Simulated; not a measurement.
A trace of molecular dynamics of C3H8FNO (14 atoms, charge 0, multiplicity 1).

Method: UKS PBE0-D4/STO-3G.

```yaml
ensemble: NVT, Nosé–Hoover chain
set_temperature: 2000 K
thermostat: time constant 100 fs, chain length 3 (defaults)
seed: 409036
```

```json
{"time (fs)": "0.0", "T (K)": "2000", "potential energy less start (eV)": "0.000", "conserved less start (meV/atom)": "0.00"}
{"time (fs)": "6.0", "T (K)": "896", "potential energy less start (eV)": "2.690", "conserved less start (meV/atom)": "69.76"}
{"time (fs)": "12.0", "T (K)": "2048", "potential energy less start (eV)": "2.864", "conserved less start (meV/atom)": "209.11"}
{"time (fs)": "18.0", "T (K)": "4206", "potential energy less start (eV)": "8.498", "conserved less start (meV/atom)": "850.31"}
{"time (fs)": "24.0", "T (K)": "8298", "potential energy less start (eV)": "15.700", "conserved less start (meV/atom)": "1824.19"}
{"time (fs)": "30.0", "T (K)": "565060", "potential energy less start (eV)": "66.632", "conserved less start (meV/atom)": "72150.98"}
{"time (fs)": "36.0", "T (K)": "822549", "potential energy less start (eV)": "36.254", "conserved less start (meV/atom)": "267834.23"}
{"time (fs)": "42.0", "T (K)": "614487", "potential energy less start (eV)": "51.704", "conserved less start (meV/atom)": "329368.33"}
{"time (fs)": "48.0", "T (K)": "477762", "potential energy less start (eV)": "35.384", "conserved less start (meV/atom)": "466144.13"}
{"time (fs)": "54.0", "T (K)": "132263", "potential energy less start (eV)": "35.176", "conserved less start (meV/atom)": "466142.64"}
{"time (fs)": "60.0", "T (K)": "50375", "potential energy less start (eV)": "35.164", "conserved less start (meV/atom)": "466142.84"}
{"time (fs)": "66.0", "T (K)": "23219", "potential energy less start (eV)": "35.127", "conserved less start (meV/atom)": "466142.30"}
{"time (fs)": "72.0", "T (K)": "12138", "potential energy less start (eV)": "35.076", "conserved less start (meV/atom)": "466142.48"}
{"time (fs)": "78.0", "T (K)": "6932", "potential energy less start (eV)": "35.028", "conserved less start (meV/atom)": "466142.28"}
{"time (fs)": "84.0", "T (K)": "4224", "potential energy less start (eV)": "35.006", "conserved less start (meV/atom)": "466142.24"}
{"time (fs)": "90.0", "T (K)": "2720", "potential energy less start (eV)": "34.968", "conserved less start (meV/atom)": "466142.30"}
{"time (fs)": "96.0", "T (K)": "1829", "potential energy less start (eV)": "34.933", "conserved less start (meV/atom)": "466142.25"}
{"time (fs)": "102.0", "T (K)": "1275", "potential energy less start (eV)": "34.901", "conserved less start (meV/atom)": "466142.13"}
{"time (fs)": "108.0", "T (K)": "911", "potential energy less start (eV)": "34.885", "conserved less start (meV/atom)": "466142.20"}
```

Task: Can this run be trusted? Judge the integration.

Result: The conserved energy changed by up to 470000 meV per atom, so the integration failed: the time step of 3 fs is too long for the fastest motions that this run met, and the later frames carry no physical meaning.

Run time: 14 min on 1 thread of Intel(R) Xeon(R) Platinum 8488C (Sapphire Rapids) (shared host), peak memory 0.19 GiB.
